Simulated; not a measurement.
**Molecular dynamics of BClFH₃**

input.yaml

```yaml
crystal:
  periodic: [false, false, false]
  atoms:
    - { symbol: B, position_ang: [0.011531, -0.188191, 0.029426] }
    - { symbol: F, position_ang: [0.007222, 0.1301, 1.543214] }
    - { symbol: H, position_ang: [1.060358, 0.111094, -0.466313] }
    - { symbol: H, position_ang: [-1.059454, 0.043298, -0.455096] }
    - { symbol: Cl, position_ang: [0.075963, -2.165789, 0.54152] }
    - { symbol: H, position_ang: [0.041679, -1.045214, 1.61885] }
basis:
  gaussian: { orbitals: def2-SVP }
hamiltonian:
  xc: b3lyp
  dispersion: d4
md:
  timestep: 0.5
  n_steps: 200
  ensemble: nve
  temperature: 300.0
  initial_velocities: maxwell_boltzmann
  seed: 5462
```

Run as:

```bash
$ dft run input.yaml --threads 1 --pin off --max-ram 2048MiB --backend cpu --events-out ev --progress --plain --runs-dir out
```

It starts at the highest image of a converged band, a first-order saddle point between two minima.

Output, in part (step lines, the closing report, with atoms numbered from 0):

```
md step     0: t =     0.00 fs  T =   300.0 K  F+E_penalty+E_count = -15958.87584107 eV  E_kin = 0.155112 eV  conserved = -15958.72072907 eV  (24 SCF iters)
[... lines left out ...]
Total energy: -15958.91159016 eV, -586.4791835997 hartree
Atom 0 at     0.030427    -0.797191    -0.602549 Å, force    -0.842402    -0.480082     0.631325 eV/Å
Atom 1 at    -0.011424     0.868563     2.306956 Å, force    -0.010634     0.303482    -0.303583 eV/Å
Atom 2 at     1.060006    -0.234060    -0.876199 Å, force    -0.037484    -0.280503     0.077608 eV/Å
Atom 3 at    -1.083362    -0.317638    -0.897586 Å, force     0.895785    -0.585056     0.275865 eV/Å
Atom 4 at     0.081582    -2.385664     0.320583 Å, force    -0.018966     1.483411    -0.817345 eV/Å
Atom 5 at     0.017106     0.006357     2.623999 Å, force     0.013701    -0.441252     0.136130 eV/Å
Dipole moment:     0.017102    -0.194326     0.057462 e Å
```

The steps, from the saved trajectory:

| time (fs) | T (K) | potential energy less start (eV) | conserved less start (meV/atom) |
| --- | --- | --- | --- |
| 0 | 300 | 0.000 | 0.00 |
| 3 | 218 | 0.043 | 0.09 |
| 6 | 265 | 0.018 | 0.03 |
| 9 | 366 | -0.034 | 0.05 |
| 12 | 520 | -0.114 | 0.02 |
| 15 | 596 | -0.153 | 0.02 |
| 18 | 631 | -0.171 | 0.05 |
| 21 | 629 | -0.170 | 0.05 |
| 24 | 705 | -0.209 | -0.04 |
| 27 | 656 | -0.183 | 0.09 |
| 30 | 654 | -0.183 | 0.03 |
| 33 | 643 | -0.178 | -0.03 |
| 36 | 663 | -0.187 | 0.03 |
| 39 | 743 | -0.229 | 0.07 |
| 42 | 855 | -0.287 | -0.06 |
| 45 | 857 | -0.289 | -0.06 |
| 48 | 713 | -0.213 | 0.10 |
| 51 | 668 | -0.190 | 0.01 |
| 54 | 623 | -0.167 | -0.03 |
| 57 | 609 | -0.160 | 0.04 |
| 60 | 601 | -0.155 | 0.11 |
| 63 | 693 | -0.203 | -0.03 |
| 66 | 698 | -0.206 | -0.02 |
| 69 | 643 | -0.177 | 0.08 |
| 72 | 546 | -0.127 | 0.06 |
| 75 | 490 | -0.098 | -0.05 |
| 78 | 477 | -0.092 | 0.00 |
| 81 | 518 | -0.112 | 0.09 |
| 84 | 614 | -0.162 | -0.04 |
| 87 | 571 | -0.141 | -0.06 |
| 90 | 483 | -0.094 | 0.04 |
| 93 | 364 | -0.032 | 0.13 |
| 96 | 403 | -0.053 | -0.05 |
| 99 | 343 | -0.022 | 0.02 |

The run went to its last step. The conserved energy stayed within 0.14 meV per atom of its start (net change -0.036 meV per atom), so the integration is sound. The kinetic energy rose, since the run started high on the potential surface and went downhill. It ends in pieces (BClH2 + FH), so much of that is their flight and rotation, not heat. A run of 0.1 ps of so small a system gives no equilibrium averages. The orbitals stay closed-shell, which can raise the energy where a bond breaks towards radicals; this wasn't checked here.

Between its relaxed ends the band would form B1–Cl5, F2–H6 and break B1–F2, Cl5–H6. These pairs go: B1–Cl5 2.04 → 1.84 Å, F2–H6 1.18 → 0.92 Å, B1–F2 1.55 → 3.35 Å, Cl5–H6 1.55 → 3.32 Å. In the last frame they stand as after the step (other bonds may differ from the relaxed reactants and products). It ends as BClH2 + FH. Pairs count as bonded within 1.25 times the sum of covalent radii (0.12 Å more for H–H).

Last frame:

```xyz
6
Properties=species:S:1:pos:R:3
B 0.030 -0.797 -0.603
F -0.011 0.869 2.307
H 1.060 -0.234 -0.876
H -1.083 -0.318 -0.898
Cl 0.082 -2.386 0.321
H 0.017 0.006 2.624
```

Time of the run: 4.2 min on 1 thread of Arm Neoverse V2, on a shared host, peak memory 0.11 GiB.
